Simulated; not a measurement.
Breaking the C1–N2 bond in CN (multiplicity 2 held). Energies count from the point at 1.162 Å.


R- and RO- levels are restricted; in cc, def2 and unpolarised 6-31G sets they are followed outwards from rest. U- levels take the lowest unrestricted solution at each point, which mixes spins at long bonds. Full CI gives the lowest state of the spin. Levels need not reach the same state.

Cores are frozen in the correlated methods.

Programs: an electronic-structure code with Gaussian orbitals.

The comparison value is 600.8 kJ/mol (FCI/6-31G). Full CI is exact for the correlated electrons in its own basis alone.

**Question.** Order these levels by the size of their error in the energy at R = 4.649 Å, against full CI in the same basis, smallest first: U-SCS-MP2/6-31G, RO-HF/6-31G, U-MP2/6-31G, U-HF/6-31G, RO-MP2/6-31G. Give each level's value less the comparison value.

**Answer.** U-MP2/6-31G (-77.8 kJ/mol), U-SCS-MP2/6-31G (-88.8 kJ/mol), RO-MP2/6-31G (330.9 kJ/mol), U-HF/6-31G (-340.9 kJ/mol), RO-HF/6-31G (743.7 kJ/mol)

Doubts at one or more of the structures used: a spin-contaminated determinant (U-SCS-MP2/6-31G, U-MP2/6-31G, U-HF/6-31G); a restricted determinant that unrestricted orbitals would lower (RO-HF/6-31G, RO-MP2/6-31G).
